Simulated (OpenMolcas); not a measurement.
**P2H4 (diphosphine): UB3LYP/STO-3G**

We compute a single-point energy of P2H4 (diphosphine). 

The results are computed with OpenMolcas 26.06.

2 further runs of the same task are left out: 2 that didn't finish.

**1. The structure to begin with**

P2H4 has 6 atoms, charge 0, and is taken as a singlet. SMILES: `PP`. The P1–H3 distance was set to 3.555 Å, away from the relaxed value. At this shape a bond of the SMILES string is far longer than usual.

Bond lengths: P1–P2 2.227 Å, P1–H4 1.422 Å, P2–H5 1.422 Å, P2–H6 1.422 Å. Angles: P1–P2–H5 93.6°, P1–P2–H6 93.6°, P2–P1–H4 93.6°, H5–P2–H6 92.0°.

**2. A single-point energy at UB3LYP/STO-3G**

The input, coord.xyz:

```xyz
6

P      1.658241    -0.339605    -1.623239
P      0.927941     1.758295    -1.462839
H     -0.497000    -1.521600     0.945000
H      0.721041    -0.683705    -2.635839
H      1.795941     2.233795    -2.483839
H      1.859541     2.098795    -0.443939
```

The input, calc.inp:

```
* H4P2 Kohn-Sham DFT

&GATEWAY
 BasLib=$CurrDir
 Coord=coord.xyz
 Basis=STO-3G
 Group=NoSym

&SEWARD
 GridInput
 Grid=UltraFine
 End of Grid

&SCF
 UHF
 KSDFT=B3LYP
 Thresholds=1e-10 1e-07 1e-07 1e-05
 Scramble=0.25
 PrOrbitals=1 1
```

The basis set STO-3G is read from a file made from the Basis Set Exchange's data (not shown).

The run is started by

```sh
export MOLCAS_MEM=1860
pymolcas calc.inp > calc.log
```

The log of the run:

```text
--- Start Module: gateway ---
[...]
--- Stop Module: gateway /rc=_RC_ALL_IS_WELL_ ---
--- Start Module: seward ---
[...]
      Basis functions           22
--- Stop Module: seward /rc=_RC_ALL_IS_WELL_ ---
[...]
--- Start Module: scf ---
[...]
       Convergence after  20 Iterations
[...]
::    Total KS-DFT energy                            -677.1952472897
[...]
      Total spin, S                                     0.6160802925
[...]
      Total electronic charge=   34.000000
      Total            charge=   -0.000000
[...]
      Dipole Moment (debye):
      Origin of the operator (angstrom)=    1.2733    0.6985   -1.5193
                   X=  2.8247E-01               Y=  2.7204E-02               Z= -2.7796E-01           Total=  3.9723E-01
      Quadrupole Moment (debye*angstrom):
[...]
--- Stop Module: scf /rc=_RC_ALL_IS_WELL_ ---
[...]
```

Wall time 19 s (1 thread of Intel Xeon Platinum 8175M at 2.50GHz (Skylake/Cascade Lake), shared host); peak memory 0.37 GiB.

**3. Summary of results**

Level: UB3LYP/STO-3G.

| quantity | value |
| --- | --- |
| total energy | -677.19525 Eh |
| dipole moment | 0.40 D |
| HOMO energy | -3.01 eV |
| LUMO energy | 0.99 eV |
| HOMO–LUMO gap | 4.00 eV |
| ⟨S²⟩ | 0.996 |

In words: ⟨S²⟩ is 1.00 where a pure singlet has 0.00: the reference is spin-contaminated.
